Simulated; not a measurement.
Rock-salt SnTe (cubic form, which distorts at low temperature), treated with PBEsol+SOC (plane waves, PAW).

Settings: plane-wave cutoff 520 eV, 10×10×10 k mesh, perturbation theory, PAW data made under PBE.

Cell (relaxed at this level):

Space group Fm-3m (No. 225); a = b = c = 6.2887 Å, α = β = γ = 90.00°

| atom | site | symmetry | x | y | z |
|---|---|---|---|---|---|
| Sn | 4a | m-3m | 0.0000 | 0.0000 | 0.0000 |
| Te | 4b | m-3m | 0.5000 | 0.5000 | 0.5000 |
(The calculation used a cell of 2 atoms; values per cell refer to that cell.)

### Question
What does this level give for the zone-centre TO phonon frequency?

### Answer

- zone-centre TO phonon frequency = 19 cm⁻¹

Note: the frequency is real, so at this level the cubic cell is stable against this mode. So soft a mode is sensitive to the k mesh and the lattice constant, and convergence with the mesh was not tested here.
